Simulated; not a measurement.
Input file for the program: R-RI-MP2/aug-cc-pV(Q+d)Z on CH3Cl (SMILES CCl). Files ending in .json are basis or fitting sets from the Basis Set Exchange.

Input:
```yaml
crystal:
  periodic: [false, false, false]
  atoms:
    - {symbol: C, position_ang: [-0.30541224, -0.74213277, 3.47661844]}
    - {symbol: Cl, position_ang: [-0.25631001, 1.05504346, 3.44666670]}
    - {symbol: H, position_ang: [0.45498682, -1.08756550, 4.16997221]}
    - {symbol: H, position_ang: [-1.29410657, -1.04564023, 3.80630199]}
    - {symbol: H, position_ang: [-0.10525911, -1.10279925, 2.47218366]}
basis:
  gaussian:
    orbitals: aug-cc-pV_Q+d_Z.json
    fitting: {mean_field: def2-universal-JKFIT, correlation: aug-cc-pVQZ-RIFIT.json}
magnetization: {spin_polarized: false}
correlation: {method: mp2, electrons: outside_noble_gas}
scf: {lower_state_search: off}
```

It printed:

```
WARN dft: RAYON_NUM_THREADS=1 ignored (pool sized by the plan → 1); use --threads N
Functional definition: HF
these checks for a lower state are left out or cut short: stability, starts, cluster_reference, orbital_swaps, neighbouring_geometries, increment
integrals: 0.28 GiB planned
257 factors; integrals over basis functions are off by at most 3.9e0 eV
mean field: 0.45 GiB planned
mean field evaluation 1: about -13581.9805 eV, gradient 1.6e1 eV
mean field evaluation 2: about -13582.6338 eV, gradient 4.6e0 eV
mean field evaluation 4: about -13582.7066 eV, gradient 4.5e-1 eV
mean field -13582.70709173 eV, -499.1552789315 hartree, gradient 2.5e-6 eV, S^2 0.000000; 0 other end points of the search recorded, 0 dependent functions left out
6 core orbitals not correlated
602 factors; their error is unknown
reference -13582.70709173 eV, -499.1552789315 hartree; 7, 7 occupied and 294, 294 virtual orbitals, 602 factors
second order -11.08717479 eV of doubles, -0.00000000 eV of singles
Total energy: -13593.79426652 eV, -499.5627250900 hartree
Checks for a lower state left out: stability, starts, cluster_reference, orbital_swaps, neighbouring_geometries, increment
```

The run converged.

Cost: roughly 2.6 core-seconds.
